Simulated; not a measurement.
Pulling on the C1–C2 bond in C2H3N (SMILES CC#N) (multiplicity 1 held, fragments rigid). Energies count from the point at 1.454 Å.
Geometry at that point (charge 0, multiplicity 1):
```xyz
6

C     -1.1737     0.0101    -0.0200
C      0.2804    -0.0024     0.0048
N      1.4296    -0.0123     0.0244
H     -1.5439    -0.7415    -0.7176
H     -1.5681    -0.2078     0.9728
H     -1.5355     0.9893    -0.3344
```

Signs of static correlation in cc-pVTZ, from runs.

```json
[
 {"R (Å)": "1.164", "T1 of restricted CCSD": "0.012", "⟨S²⟩ of UHF": "0.000", "largest double amplitude of restricted CCSD": "0.051"},
 {"R (Å)": "1.309", "T1 of restricted CCSD": "0.012", "⟨S²⟩ of UHF": "0.000", "largest double amplitude of restricted CCSD": "0.050"},
 {"R (Å)": "1.454", "T1 of restricted CCSD": "0.012", "⟨S²⟩ of UHF": "0.000", "largest double amplitude of restricted CCSD": "0.050"},
 {"R (Å)": "1.600", "T1 of restricted CCSD": "0.013", "⟨S²⟩ of UHF": "0.000", "largest double amplitude of restricted CCSD": "0.051"},
 {"R (Å)": "1.745", "T1 of restricted CCSD": "0.014", "⟨S²⟩ of UHF": "0.000", "largest double amplitude of restricted CCSD": "0.055"},
 {"R (Å)": "1.963", "T1 of restricted CCSD": "0.017", "⟨S²⟩ of UHF": "0.000", "largest double amplitude of restricted CCSD": "0.067"},
 {"R (Å)": "2.182", "T1 of restricted CCSD": "0.023", "⟨S²⟩ of UHF": "0.252", "largest double amplitude of restricted CCSD": "0.083"},
 {"R (Å)": "2.545", "T1 of restricted CCSD": "0.040", "⟨S²⟩ of UHF": "0.970", "largest double amplitude of restricted CCSD": "0.176"},
 {"R (Å)": "2.909", "T1 of restricted CCSD": "?", "⟨S²⟩ of UHF": "1.212", "largest double amplitude of restricted CCSD": "0.284"},
 {"R (Å)": "3.345", "T1 of restricted CCSD": "0.112", "⟨S²⟩ of UHF": "1.298", "largest double amplitude of restricted CCSD": "0.475"},
 {"R (Å)": "3.927", "T1 of restricted CCSD": "0.178", "⟨S²⟩ of UHF": "1.324", "largest double amplitude of restricted CCSD": "?"},
 {"R (Å)": "4.654", "T1 of restricted CCSD": "0.232", "⟨S²⟩ of UHF": "1.329", "largest double amplitude of restricted CCSD": "1.271"}
]
```

Question: Fill in the missing entries.

Answer: 
- 2.909, T1 of restricted CCSD: 0.067
- 3.927, largest double amplitude of restricted CCSD: 0.846

Doubts at one or more of the structures used: a restricted determinant that unrestricted orbitals would lower (R-CCSD(T)/cc-pVTZ); T1 above 0.05 (R-CCSD(T)/cc-pVTZ, U-CCSD(T)/cc-pVTZ); other coupled-cluster roots lie near (R-CCSD(T)/cc-pVTZ); a spin-contaminated determinant (U-CCSD(T)/cc-pVTZ); the program's own flag: large difference (U-CCSD(T)/cc-pVTZ).
